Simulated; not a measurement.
Calculated with an electronic-structure code (gas phase, PBE0-D4/def2-TZVP geometries, no zero-point term in ΔE). CCSD(T)/CBS is frozen-core, at the limit of the def2 triple- and quadruple-zeta sets. DFT in def2-TZVPP. Each species was taken in one conformer, which may not be the lowest.

Reaction (formal exchange of groups at a C–F bond): `O=C(F)F` + `O=CF` → `O=C(F)C(=O)F` + H–F

```tsv
level	ΔE (kcal/mol)
r2SCAN-D4	4.5
r2SCAN0-D4	4.8
CCSD/def2-QZVPP	3.0
CCSD(T)/def2-QZVPP	2.2
```

Task: What does CCSD(T)/CBS give? (An estimate is asked.)

Result: the program gave: +1.8 kcal/mol. The listed levels differ from it by 2.7, 3.0, 1.2, 0.4 kcal/mol.

Task: What do rigid-rotor, harmonic-oscillator terms from PBE0-D4/def2-TZVP frequencies (298.15 K, 1 bar) make of the CCSD(T)/CBS value? (An estimate is asked.)

Result: The calculation gave: ΔZPE = -1.3 kcal/mol, ΔH = +1.2 kcal/mol, ΔS = -20 J/(mol·K), ΔG = +2.7 kcal/mol. Modes under 50 cm⁻¹ make the entropy rough.

Largest T1 diagnostic among the species: 0.016.

In def2-TZVPP, CCSD(T) changes the Hartree–Fock value by −6.1 kcal/mol (the triples alone add −0.7 kcal/mol) and MP2 changes it by −7.0 kcal/mol. The D4 term adds −1.2 kcal/mol with B3LYP and −0.7 kcal/mol with PBE0; it sums over pairs of atoms, weighted by their polarisabilities, and B3LYP, whose exchange is more repulsive, gets the larger term. From BLYP to BHLYP (50 % exact exchange), in def2-TZVPP and without D4, ΔE moves by +0.8 kcal/mol.

B3LYP here is the variant with VWN-RPA as its local correlation; programs differ in this.

CCSD(T)/CBS has its own doubt, a few kJ/mol and more with outer-core shells, so smaller differences from it don't rank the levels.

Wall-clock times of runs on species here (2 to 6 atoms): PBE0-D4/def2-TZVPP single point (4 runs), 0.15 to 2.8 s each on 2 to 4 threads; CCSD(T)/def2-QZVPP single point (4 runs), 0.75 to 13 s each on 2 to 4 threads, plus one NVIDIA H100 GPU for one of the runs. They ran on various AMD EPYC, Arm Neoverse and Intel Xeon processors (where recorded). Some hosts and some GPUs were shared, and the program was a development build.
